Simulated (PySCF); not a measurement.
**CH3N (SMILES C=N): HF/STO-3G**

Aim: the energy change on altering one bond length of CH3N at HF/STO-3G, from 2 runs. The job is set up through a Python script.

Program for the calculation: PySCF 2.14.0.

2 further runs of the same task are left out: 2 set aside as unsound or not needed.

## (1) The structure to begin with

The species is CH3N (5 atoms), meant as a singlet with charge 0. SMILES: `C=N`. The coordinates come from a PBE0-D4/def2-TZVP relaxation.

Bond lengths: C1–N2 1.261 Å, C1–H3 1.096 Å, C1–H4 1.092 Å, N2–H5 1.021 Å. Angles: C1–N2–H5 111.0°, N2–C1–H3 124.9°, N2–C1–H4 118.8°, H3–C1–H4 116.3°.

## (2) The energy at HF/STO-3G

File job.py:

```python
from pyscf import gto

system = gto.Mole()
system.atom = '''
C     -0.070298    -0.730379     0.071810
N      1.177677     1.236448    -0.426889
H     -2.060179    -0.757024     0.647609
H      0.864550    -2.564169    -0.068408
H      0.088250     2.815314    -0.224122
'''
system.charge = 0
system.max_memory = 1860
system.unit = 'bohr'
system.verbose = 4
system.basis = 'sto-3g'
system.build()

calc0 = system.RHF()
calc0.conv_tol = 1e-10
calc0.kernel()
if not calc0.converged:
    calc0 = calc0.newton().run(calc0.mo_coeff, calc0.mo_occ)

e_tot = calc0.e_tot
print('E = %.10f Eh' % e_tot)
```

On the command line:

```bash
$ OMP_NUM_THREADS=1 python job.py
```

The program printed:

```text
PySCF version 2.14.0

[INPUT] num. atoms = 5
[INPUT] num. electrons = 16
[INPUT] charge = 0
[INPUT] spin (= nelec alpha-beta = 2S) = 0
[INPUT] symmetry False subgroup None
[INPUT] Mole.unit = bohr
[INPUT] Symbol           X                Y                Z      unit          X                Y                Z       unit  Magmom
[INPUT]  1 C     -0.037200099573  -0.386499922135   0.038000215516 AA   -0.070298000000  -0.730379000000   0.071810000000 Bohr   0.0
[INPUT]  2 N      0.623199830225   0.654300104088  -0.225899930392 AA    1.177677000000   1.236448000000  -0.426889000000 Bohr   0.0
[INPUT]  3 H     -1.090199777216  -0.400599848920   0.342699924387 AA   -2.060179000000  -0.757024000000   0.647609000000 Bohr   0.0
[INPUT]  4 H      0.457500157701  -1.356899799748  -0.036199954645 AA    0.864550000000  -2.564169000000  -0.068408000000 Bohr   0.0
[INPUT]  5 H      0.046699888864   1.489800010384  -0.118600254866 AA    0.088250000000   2.815314000000  -0.224122000000 Bohr   0.0

nuclear repulsion = 33.0519189945502
number of shells = 9
number of NR pGTOs = 39
number of NR cGTOs = 13
basis = sto-3g
ecp = {}

******** <class 'pyscf.scf.hf.RHF'> ********
method = RHF
initial guess = minao
damping factor = 0
level_shift factor = 0
DIIS = <class 'pyscf.scf.diis.CDIIS'>
diis_start_cycle = 1
diis_space = 8
diis_damp = 0
SCF conv_tol = 1e-10
SCF conv_tol_grad = None
SCF max_cycles = 50
direct_scf = True
direct_scf_tol = 1e-13
Set gradient conv threshold to 1e-05
Initial guess from minao.
init E= -93.0032576669834
  HOMO = -0.237043526996388  LUMO = 0.147276646003275  gap/eV = 10.45788
cycle= 1 E= -92.7706755491857  delta_E= 0.233  |g|= 0.376  |ddm|= 2.73
  HOMO = -0.266307216221661  LUMO = 0.305026437076486  gap/eV = 15.54678
cycle= 2 E= -92.8075639112135  delta_E= -0.0369  |g|= 0.232  |ddm|= 0.668
  HOMO = -0.346100236548547  LUMO = 0.298657180249371  gap/eV = 17.54474
cycle= 3 E= -92.8212982226722  delta_E= -0.0137  |g|= 0.0292  |ddm|= 0.255
  HOMO = -0.356223530335942  LUMO = 0.298098257728845  gap/eV = 17.80500
cycle= 4 E= -92.8218855419563  delta_E= -0.000587  |g|= 0.00982  |ddm|= 0.0785
  HOMO = -0.357072747406616  LUMO = 0.29909987582684  gap/eV = 17.85537
cycle= 5 E= -92.8219476153131  delta_E= -6.21e-05  |g|= 0.00231  |ddm|= 0.0267
  HOMO = -0.35815450654343  LUMO = 0.298762928232074  gap/eV = 17.87563
cycle= 6 E= -92.8219509621215  delta_E= -3.35e-06  |g|= 0.000158  |ddm|= 0.00703
  HOMO = -0.358144233673695  LUMO = 0.298796046057303  gap/eV = 17.87626
cycle= 7 E= -92.8219509742827  delta_E= -1.22e-08  |g|= 1.84e-05  |ddm|= 0.000395
  HOMO = -0.358142029710604  LUMO = 0.298787359858222  gap/eV = 17.87596
cycle= 8 E= -92.8219509744925  delta_E= -2.1e-10  |g|= 2.86e-06  |ddm|= 5.89e-05
  HOMO = -0.358142592692881  LUMO = 0.298788985358535  gap/eV = 17.87602
cycle= 9 E= -92.8219509744988  delta_E= -6.28e-12  |g|= 4.02e-07  |ddm|= 9.86e-06
  HOMO = -0.358142608947428  LUMO = 0.298788731428155  gap/eV = 17.87601
Extra cycle  E= -92.8219509744989  delta_E= -1.42e-13  |g|= 1.44e-07  |ddm|= 8.7e-07
converged SCF energy = -92.8219509744989
E = -92.8219509745 Eh
```

Wall time 0.65 s (1 thread of Intel Xeon Platinum 8488C (Sapphire Rapids), shared host); peak memory 0.12 GiB.

## (3) The distorted shape at the same level

File calc.py:

```python
from pyscf import gto

system = gto.M(
    atom='''
C     -0.444651    -1.320363     0.221402
N      1.177677     1.236448    -0.426889
H     -2.434532    -1.347008     0.797202
H      0.490197    -3.154153     0.081185
H      0.088250     2.815314    -0.224122
''',
    unit='bohr',
    verbose=3,
    charge=0,
    max_memory=1860,
    basis='sto-3g',
)

calc0 = system.RHF()
calc0.conv_tol = 1e-10
calc0.kernel()
if not calc0.converged:
    calc0 = calc0.newton().run(calc0.mo_coeff, calc0.mo_occ)

e_final = calc0.e_tot
print('Final energy', e_final)
```

On the command line:

```bash
$ OMP_NUM_THREADS=1 python calc.py
```

The program printed:

```text
converged SCF energy = -92.6888385137471
Final energy -92.68883851374711
```

It took 0.65 s on 1 thread of Intel Xeon Platinum 8488C (Sapphire Rapids), shared host; peak memory 0.12 GiB.

## (4) Outcome

Level: HF/STO-3G.

| quantity | value |
| --- | --- |
| first shape: total energy | -92.82195 Eh |
| first shape: dipole moment | 1.83 D |
| first shape: HOMO energy | -9.75 eV |
| first shape: LUMO energy | 8.13 eV |
| first shape: HOMO–LUMO gap | 17.88 eV |
| distorted shape: total energy | -92.68884 Eh |
| distorted shape: dipole moment | 2.09 D |
| distorted shape: HOMO energy | -7.31 eV |
| distorted shape: LUMO energy | 5.12 eV |
| distorted shape: HOMO–LUMO gap | 12.43 eV |
| energy change with the C1–N2 bond stretched from 1.261 to 1.639 Å | 3.622 eV |

With the C1–N2 bond stretched from 1.261 to 1.639 Å the energy rises by 3.62 eV (84 kcal/mol). The first shape isn't relaxed at this level, so the change isn't measured from a minimum. The minimal basis adds a large error of its own. Mulliken charges (distorted shape) run from -0.24 on N2 to +0.13 on H5; they depend strongly on the basis.
